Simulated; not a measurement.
**What it costs to change the join: fluorite-type NiSi2 (0 0 1) on Si0.5Ge0.5, ordered in pairs of (001) planes (0 0 1)**

Periodic stacks without vacuum, fluorite-type NiSi2 (0 0 1) on Si0.5Ge0.5, ordered in pairs of (001) planes (0 0 1); both interfaces of a cell carry the change. As cut, the substrate ends in Ge and Ge planes and the film in Si and Ni planes, so the two interfaces differ and each value is their mean. All cells share the in-plane lattice within 0.1 %; atoms, period and the film's lateral shift were relaxed first with the CHGNet potential, then at PBE, once from one start each, so registries can end apart. The unchanged cell is such a single relaxation too: if a lower arrangement of it exists, the changes cost more than shown. Left out: 1 cell whose period moved by more than 2.5 % (with added atoms, fell by over 1 % or rose by over 10 %) or whose in-plane lattice differs.

Plane-wave PAW runs of the program, PBE at 420 eV, without spin–orbit coupling or a Hubbard term. The stacks are run without spin polarisation. The cells are models built for this series, cut from the relaxed bulk crystals, not measured interface structures.

```json
[
 {"cell": "unchanged", "atoms gained or lost": "–", "period at the end (Å)": "27.74", "total energy (eV)": "-116064.102", "energy per atom added, swapped in or removed (eV)": "–"},
 {"cell": "1 Al on substrate sites at each interface", "atoms gained or lost": "+2 Al, −2 Ge", "period at the end (Å)": "27.74", "total energy (eV)": "-108549.078", "energy per atom added, swapped in or removed (eV)": "+0.04"},
 {"cell": "1 B on substrate sites at each interface", "atoms gained or lost": "+2 B, −2 Ge", "period at the end (Å)": "27.06", "total energy (eV)": "-107784.056", "energy per atom added, swapped in or removed (eV)": "+0.96"},
 {"cell": "1 P on substrate sites at each interface", "atoms gained or lost": "−2 Ge, +2 P", "period at the end (Å)": "27.68", "total energy (eV)": "-108986.426", "energy per atom added, swapped in or removed (eV)": "-0.47"},
 {"cell": "1 S added at each interface", "atoms gained or lost": "+2 S", "period at the end (Å)": "29.84", "total energy (eV)": "-117866.922", "energy per atom added, swapped in or removed (eV)": "?"},
 {"cell": "1 Sb on substrate sites at each interface", "atoms gained or lost": "−2 Ge, +2 Sb", "period at the end (Å)": "28.39", "total energy (eV)": "-120443.052", "energy per atom added, swapped in or removed (eV)": "+0.03"},
 {"cell": "2 P on substrate sites at each interface", "atoms gained or lost": "−4 Ge, +4 P", "period at the end (Å)": "28.15", "total energy (eV)": "-101907.046", "energy per atom added, swapped in or removed (eV)": "-0.04"}
]
```

References, each relaxed at the same level, per atom: Al from fcc Al, -537.505 eV; B from alpha boron, -155.914 eV; Ge from germanium, -4294.981 eV; P from black phosphorus, -755.674 eV; S from S8 molecule in a box, -902.050 eV; Sb from rhombohedral Sb, -6484.489 eV. Gases are single molecules in a box, without zero-point energy.

Q: Work out the missing value, for «1 S added at each interface», and say where it stands among the rows.

A: [-117866.922 − (-116064.102) − 2 × (-902.050)] / 2 = +0.64 eV, number 5 of 6 from the lowest. A positive value means that the change costs energy against the references at 0 K, at PBE.
